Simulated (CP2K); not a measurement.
**C2H2F4 (norflurane): AM1**

Aim: the vertical singlet–triplet gap of C2H2F4 (norflurane) at AM1, from 2 runs. 

Program for the calculation: CP2K 2026.2.

7 further runs of the same task are left out: 5 that didn't finish, 2 set aside as unsound or not needed.

### 1 The system as given

The species is C2H2F4 (8 atoms), meant as a singlet with charge 0. SMILES: `FCC(F)(F)F`. The shape is that of a PBE0-D4/def2-TZVP optimisation.

Bond lengths: F1–C2 1.364 Å, C2–C3 1.514 Å, C3–F4 1.332 Å, C3–F5 1.339 Å, C3–F6 1.332 Å, C2–H7 1.092 Å, C2–H8 1.092 Å. Some angles: F1–C2–C3 109.8°, C2–C3–F4 111.9°, C2–C3–F5 108.9°, C2–C3–F6 111.9°, F4–C3–F5 108.1°, F4–C3–F6 107.9°, F5–C3–F6 108.1°, F1–C2–H7 109.7°, F1–C2–H8 109.7°, C3–C2–H7 108.6°.

### 2 The energy at AM1

Contents of molecule.inp:

```
&global
  project molecule
  run_type ENERGY
  print_level MEDIUM
&end global

&force_eval
  method QS
  &dft
    charge 0
    multiplicity 1
    &qs
      method AM1
      eps_default 1.0E-10
      &se
        &coulomb
          cutoff [angstrom] 50
          rc_range [angstrom] 0
        &end coulomb
        &exchange
          cutoff [angstrom] 50
          rc_range [angstrom] 0
        &end exchange
      &end se
    &end qs
    &poisson
      periodic NONE
      poisson_solver ANALYTIC
    &end poisson
    # self-consistent field
    &scf
      scf_guess ATOMIC
      eps_scf 1.0E-06
      max_scf 30
      &ot ON
        minimizer DIIS
        preconditioner FULL_ALL
      &end ot
      &outer_scf
        eps_scf 1.0E-06
        max_scf 5
      &end outer_scf
    &end scf
    &print
      &moments
        periodic F
        reference COM
        max_moment 1
      &end moments
      &mo_cubes
        nlumo 3
        nhomo -1
        write_cube F
      &end mo_cubes
      &hirshfeld OFF
      &end hirshfeld
    &end print
  &end dft
  &subsys
    # vacuum box
    &cell
      abc [angstrom] 14.6 14.9 14
      periodic NONE
    &end cell
    &coord
      F     -0.224600    -1.506500     0.915200
      C     -0.211200    -0.737800    -0.211700
      C      0.211200     0.674300     0.135500
      F      1.434400     0.711300     0.662400
      F      0.217100     1.411800    -0.982100
      F     -0.624600     1.243600     1.002900
      H      0.502000    -1.148600    -0.930100
      H     -1.212300    -0.705100    -0.647900
    &end coord
    &topology
      &center_coordinates
      &end center_coordinates
    &end topology
  &end subsys
&end force_eval
```

Run with:

```sh
$ OMP_NUM_THREADS=1 cp2k.psmp molecule.inp > molecule.out
```

Standard output:

```text
CP2K| version string:                                       CP2K version 2026.2
[...]
 GLOBAL| Method name                                                        CP2K
[...]
 GLOBAL| Run type                                                         ENERGY
[...]
                             - Atoms:                                          8
[...]
                             - Spherical basis functions:                     26
[...]
 Number of electrons:                                                         38
[...]
     1 OT DIIS     0.15E+00    0.0     0.37993268       -74.0593769204 -7.41E+01
[...]
     8 OT DIIS     0.15E+00    0.0     0.00000092       -81.7767649454 -2.60E-09
  *** SCF run converged in     8 steps ***
  Core-core repulsion energy [eV]:                           3776.31212797995568
  Core Hamiltonian energy [eV]:                             -3706.58159608118240
  Two-electron integral energy [eV]:                        -4589.97894675118641
  Electronic energy [eV]:                                   -6001.57106945677515
  Total energy [eV]:                                        -2225.25894147681993
  Atomic reference energy [eV]:                              2216.20306058954702
  Heat of formation [kcal/mol]:                              -208.83359090678894
[...]
 SE_DIPOLE| Moment [Debye]          0.52087290       0.97351354       1.63298528
 SE_DIPOLE| Derivative [a.u.]       0.00000000       0.00000000       0.00000000
 *** WARNING in qs_scf_post_se.F:140 :: Printing of MO cube files not ***
 *** implemented for Semi-Empirical method.                           ***
 ENERGY| Total FORCE_EVAL ( QS ) energy [hartree]            -81.776764945406015
[...]
```

Run time: 0.54 s. Hardware: 1 thread of Arm Neoverse V1, shared host.

### 3 The triplet at the same level

Contents of mol.inp:

```
&GLOBAL
    PROJECT mol
    RUN_TYPE ENERGY
    PRINT_LEVEL MEDIUM
&END GLOBAL

&FORCE_EVAL
    METHOD Quickstep
    &DFT
        MULTIPLICITY 3
        SPIN_POLARIZED T
        &QS
            METHOD AM1
            EPS_DEFAULT 1.0E-10
            &SE
                &COULOMB
                    CUTOFF [angstrom] 50
                    RC_RANGE [angstrom] 0
                &END COULOMB
                &EXCHANGE
                    CUTOFF [angstrom] 50
                    RC_RANGE [angstrom] 0
                &END EXCHANGE
            &END SE
        &END QS
        ! cluster boundary conditions
        &POISSON
            PERIODIC NONE
            POISSON_SOLVER ANALYTIC
        &END POISSON
        &SCF
            SCF_GUESS ATOMIC
            EPS_SCF 1.0E-06
            MAX_SCF 30
            &OT
                MINIMIZER DIIS
                PRECONDITIONER FULL_ALL
            &END OT
            &OUTER_SCF
                EPS_SCF 1.0E-06
                MAX_SCF 5
            &END OUTER_SCF
        &END SCF
        ! extra output
        &PRINT
            &MOMENTS
                PERIODIC F
                REFERENCE COM
                MAX_MOMENT 1
            &END MOMENTS
            &MO_CUBES
                NLUMO 3
                NHOMO -1
                WRITE_CUBE F
            &END MO_CUBES
            &HIRSHFELD OFF
            &END HIRSHFELD
        &END PRINT
    &END DFT
    &SUBSYS
        &CELL
            ABC 14.6 14.9 14
            PERIODIC NONE
        &END CELL
        &COORD
            F     -0.224600    -1.506500     0.915200
            C     -0.211200    -0.737800    -0.211700
            C      0.211200     0.674300     0.135500
            F      1.434400     0.711300     0.662400
            F      0.217100     1.411800    -0.982100
            F     -0.624600     1.243600     1.002900
            H      0.502000    -1.148600    -0.930100
            H     -1.212300    -0.705100    -0.647900
        &END COORD
        &TOPOLOGY
            &CENTER_COORDINATES
            &END CENTER_COORDINATES
        &END TOPOLOGY
    &END SUBSYS
&END FORCE_EVAL
```

Run with:

```sh
$ OMP_NUM_THREADS=1 cp2k.psmp mol.inp > mol.out
```

Standard output:

```text
CP2K| version string:                                       CP2K version 2026.2
[...]
 GLOBAL| Method name                                                        CP2K
[...]
 GLOBAL| Run type                                                         ENERGY
[...]
                             - Atoms:                                          8
[...]
                             - Spherical basis functions:                     26
[...]
 Number of electrons:                                                         20
[...]
     1 OT DIIS     0.15E+00    0.0     0.19305682       -74.0030521225 -7.40E+01
[...]
    26 OT DIIS     0.15E+00    0.0     0.00000092       -81.5909782678 -1.04E-09
  *** SCF run converged in    26 steps ***
  Core-core repulsion energy [eV]:                           3776.31212797995568
  Core Hamiltonian energy [eV]:                             -3690.36292944750403
  Two-electron integral energy [eV]:                        -4612.30525481887980
  Electronic energy [eV]:                                   -5996.51555685694439
  Total energy [eV]:                                        -2220.20342887698826
  Atomic reference energy [eV]:                              2216.20306058954702
  Heat of formation [kcal/mol]:                               -92.25069154676383
[...]
 SE_DIPOLE| Moment [Debye]          0.43881123       0.92998283       1.20269738
 SE_DIPOLE| Derivative [a.u.]       0.00000000       0.00000000       0.00000000
 *** WARNING in qs_scf_post_se.F:140 :: Printing of MO cube files not ***
 *** implemented for Semi-Empirical method.                           ***
 ENERGY| Total FORCE_EVAL ( QS ) energy [hartree]            -81.590978267797794
[...]
```

It took 1.1 s on 1 thread of Arm Neoverse V1, shared host.

### 4 What came out

At AM1:

| quantity | value |
| --- | --- |
| singlet: total energy | -81.77676 Eh |
| singlet: dipole moment | 1.97 D |
| singlet: heat of formation | -208.8 kcal/mol |
| triplet: total energy | -81.59098 Eh |
| triplet: dipole moment | 1.58 D |
| triplet: heat of formation | -92.3 kcal/mol |
| vertical energy of the triplet above the singlet | 5.056 eV |

**Reading.** At this shape the triplet lies 5.06 eV (117 kcal/mol) above the singlet.
